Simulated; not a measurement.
Input file for the program: R-wB97M-V/def2-TZVPPD on SiH4 (SMILES [SiH4]) with ghost functions. Files ending in .json are basis or fitting sets from the Basis Set Exchange.

Input:
```yaml
crystal:
  periodic: [false, false, false]
  atoms:
    - {symbol: Si, position_ang: [-0.04433032, -0.18276299, 0.20917285]}
    - {symbol: H, position_ang: [1.43163126, -0.12884760, 0.25234098]}
    - {symbol: H, position_ang: [-0.49516683, -0.20174525, -1.20284866]}
    - {symbol: H, position_ang: [-0.61763443, 1.00632505, 0.87815218]}
    - {symbol: H, position_ang: [-0.52962084, -1.40791711, 0.88265490]}
basis:
  gaussian:
    orbitals: def2-TZVPPD.json
    ghost_atoms:
      - {symbol: C, position_ang: [-0.98282622, -0.21053215, 4.00162853]}
      - {symbol: Cl, position_ang: [0.79180091, -0.14465524, 3.74285541]}
      - {symbol: H, position_ang: [-1.17105131, -0.19942239, 5.07080739]}
      - {symbol: H, position_ang: [-1.42798440, 0.65651900, 3.52339663]}
      - {symbol: H, position_ang: [-1.35734860, -1.12606997, 3.55440377]}
hamiltonian:
  xc: {name: wB97M-V}
scf: {lower_state_search: off}
```

The head of its log:

```
WARN dft: RAYON_NUM_THREADS=1 ignored (pool sized by the plan → 1); use --threads N
Functional definition: wB97M-V
these checks for a lower state are left out or cut short: stability, starts, cluster_reference, orbital_swaps, neighbouring_geometries, increment
integrals: 0.25 GiB planned
1181 factors; their error is unknown
integrals: 0.28 GiB planned
349 factors; integrals over basis functions are off by at most 3.7e-5 eV
mean field: 1.69 GiB planned
mean field evaluation 1: about -7941.3980 eV, gradient 6.3e0 eV
mean field evaluation 2: about -7941.5341 eV, gradient 1.1e0 eV
```

Give the final energy of this run.

-291.8465 hartree.
